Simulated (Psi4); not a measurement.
# B3LYP/aug-pcseg-2 (density fitting, sweep point 3) run of C4H6 (Bicyclo[1.1.0]butane)

What is the vertical electron affinity of C4H6 (Bicyclo[1.1.0]butane) at B3LYP/aug-pcseg-2 (density fitting, sweep point 3)? 

The results are computed with Psi4 1.11.

## (1) The molecule

C4H6: 10 atoms, total charge 0, spin state singlet. SMILES: `C1C2CC12`. The coordinates come from a PBE0-D4/def2-TZVP relaxation.

Bond lengths: C1–C2 1.489 Å, C2–C3 1.489 Å, C1–C4 1.489 Å, C2–C4 1.478 Å, C3–C4 1.489 Å, C1–H5 1.086 Å, C1–H6 1.091 Å, C2–H7 1.078 Å, C3–H8 1.091 Å, C3–H9 1.086 Å, C4–H10 1.078 Å. Some angles: C1–C2–C3 98.3°, C1–C2–C4 60.3°, C3–C2–C4 60.3°, C2–C1–C4 59.5°, C2–C3–C4 59.5°, C1–C4–C2 60.3°, C1–C4–C3 98.3°, C2–C4–C3 60.3°, C1–C2–H7 130.1°, C3–C2–H7 130.1°.

## (2) A single-point energy at B3LYP/aug-pcseg-2 (density fitting, sweep point 3)

Input file calc.dat:

```
memory 1600 MB

molecule geom {
  0 1
  C     -0.94554336     1.75033993    -0.95669275
  C     -0.90721972    -1.04609569    -0.64211004
  C      0.44280063    -1.16091545     1.82460616
  C      1.44051933     0.42093649    -0.27845114
  H     -1.09819544     2.46921064    -2.87295063
  H     -1.88794978     2.90556730     0.46700802
  H     -1.32430117    -2.52338909    -1.98024401
  H     -0.39062529    -0.23417486     3.46660809
  H      1.45881188    -2.89273606     2.24962447
  H      3.21170293     0.31123789    -1.27739817
  units bohr
  symmetry c1
}

set {
  basis aug-pcseg-2
  puream true
  scf_type df
  dft_radial_points 99
  dft_spherical_points 590
}

energy('b3lyp')
```

On the command line:

```
$ psi4 -i calc.dat -o calc.out -n 1
```

calc.out:

```text
[...]
  Running in c1 symmetry.
[...]
  Nuclear repulsion =  116.967317420389804
[...]
  Multiplicity = 1
[...]
  Nalpha       = 15
  Nbeta        = 15
[...]
    Number of basis functions: 322
[...]
   @DF-RKS iter   1:  -155.44600450097059    3.28085e-01   3.23321e-03 DIIS/ADIIS
[...]
   @DF-RKS iter   8:  -156.01118975994680   -1.73561e-08   1.27222e-07 DIIS
[...]
    Orbital Energies [Eh]
    ---------------------
    Doubly Occupied:
       1A    -10.185624     2A    -10.185239     3A    -10.183778
       4A    -10.183724     5A     -0.929589     6A     -0.689927
       7A     -0.578287     8A     -0.575895     9A     -0.521951
      10A     -0.436677    11A     -0.427633    12A     -0.370755
      13A     -0.329131    14A     -0.317543    15A     -0.251125
[...]
  @DF-RKS Final Energy:  -156.01118975994680
   => Energetics <=
    Nuclear Repulsion Energy =            116.9673174203898043
    One-Electron Energy =                -439.6668401164848774
    Two-Electron Energy =                 186.0985095344736635
    DFT Exchange-Correlation Energy =     -19.4101765983253998
    Empirical Dispersion Energy =           0.0000000000000000
    VV10 Nonlocal Energy =                  0.0000000000000000
    Total Energy =                       -156.0111897599468023
[...]
 Multipole Moments:
 ------------------------------------------------------------------------------------
     Multipole            Electronic (a.u.)      Nuclear  (a.u.)        Total (a.u.)
 ------------------------------------------------------------------------------------
 L = 1.  Multiply by 2.5417464519 to convert [e a0] to [Debye]
 Dipole X            :          0.1526862           -0.0336571            0.1190291
 Dipole Y            :         -0.1789538            0.0393520           -0.1396018
 Dipole Z            :         -0.2635301            0.0579894           -0.2055407
 Magnitude           :                                                    0.2755060
[...]
```

Run time: 2.6 min. Hardware: 1 thread of Intel Xeon at 2.70GHz, shared host; peak memory 1.4 GiB.

## (3) The doublet anion

Input file c4h6.in:

```
memory 1.6 GB

molecule system {
  -1 2
  C     -0.94554336     1.75033993    -0.95669275
  C     -0.90721972    -1.04609569    -0.64211004
  C      0.44280063    -1.16091545     1.82460616
  C      1.44051933     0.42093649    -0.27845114
  H     -1.09819544     2.46921064    -2.87295063
  H     -1.88794978     2.90556730     0.46700802
  H     -1.32430117    -2.52338909    -1.98024401
  H     -0.39062529    -0.23417486     3.46660809
  H      1.45881188    -2.89273606     2.24962447
  H      3.21170293     0.31123789    -1.27739817
  units bohr
  symmetry c1
}

set reference uks
set puream true
set scf_type df
set dft_radial_points 99
set dft_spherical_points 590
set maxiter 100

energy('b3lyp/aug-pcseg-2')
print_variables()
```

On the command line:

```
$ psi4 -i c4h6.in -o c4h6.out -n 1
```

c4h6.out:

```text
[...]
  Running in c1 symmetry.
[...]
  Nuclear repulsion =  116.967317420389804
[...]
  Multiplicity = 2
[...]
  Nalpha       = 16
  Nbeta        = 15
[...]
    Number of basis functions: 322
[...]
   @DF-UKS iter   1:  -154.89461718047909    8.79472e-01   4.10544e-03 DIIS/ADIIS
[...]
   @DF-UKS iter  14:  -156.00433088230963   -6.51513e-07   4.29116e-07 DIIS
[...]
   @S^2 Observed:                7.500090570E-01
[...]
    Orbital Energies [Eh]
    ---------------------
    Alpha Occupied:
       1A    -10.095522     2A    -10.095474     3A    -10.093759
       4A    -10.093475     5A     -0.839237     6A     -0.601138
       7A     -0.489666     8A     -0.482733     9A     -0.430274
      10A     -0.349694    11A     -0.337751    12A     -0.282388
      13A     -0.237606    14A     -0.228012    15A     -0.161133
      16A      0.025731
    Alpha Virtual:
      17A      0.049990    18A      0.059225    19A      0.062990
      20A      0.075040    21A      0.081511    22A      0.090913
      23A      0.099564    24A      0.111040    25A      0.113962
[...]
  @DF-UKS Final Energy:  -156.00433088230963
   => Energetics <=
    Nuclear Repulsion Energy =            116.9673174203898043
    One-Electron Energy =                -442.3368819572255575
    Two-Electron Energy =                 188.8311461450834088
    DFT Exchange-Correlation Energy =     -19.4659124905572902
    Empirical Dispersion Energy =           0.0000000000000000
    VV10 Nonlocal Energy =                  0.0000000000000000
    Total Energy =                       -156.0043308823096311
[...]
 Multipole Moments:
 ------------------------------------------------------------------------------------
     Multipole            Electronic (a.u.)      Nuclear  (a.u.)        Total (a.u.)
 ------------------------------------------------------------------------------------
 L = 1.  Multiply by 2.5417464519 to convert [e a0] to [Debye]
 Dipole X            :         -3.2266289           -0.0336571           -3.2602860
 Dipole Y            :          3.7742604            0.0393520            3.8136124
 Dipole Z            :          5.5612597            0.0579894            5.6192491
 Magnitude           :                                                    7.5331975
[...]
```

Run time: 7.4 min. Hardware: 1 thread of Intel Xeon at 2.70GHz, shared host; peak memory 1.4 GiB.

## (4) Results

At B3LYP/aug-pcseg-2 (density fitting, sweep point 3):

```
                                         quantity          value
                       singlet C4H6: total energy  -156.01119 Eh
                      singlet C4H6: dipole moment         0.70 D
                        singlet C4H6: HOMO energy       -6.83 eV
                        singlet C4H6: LUMO energy       -0.19 eV
                      singlet C4H6: HOMO–LUMO gap        6.64 eV
                      doublet anion: total energy  -156.00433 Eh
doublet anion: HOMO energy (highest over α and β)        0.70 eV
 doublet anion: LUMO energy (lowest over α and β)        1.36 eV
                              doublet anion: ⟨S²⟩          0.750
vertical electron affinity (to the doublet anion)      -0.187 eV
```

What this shows: The anion lies 0.19 eV (4.3 kcal/mol) above the neutral: the electron isn't bound at this level, and such a value depends on the basis. The HOMO (doublet anion) lies at positive energy, 0.70 eV; only total energies tell whether the electron is bound.
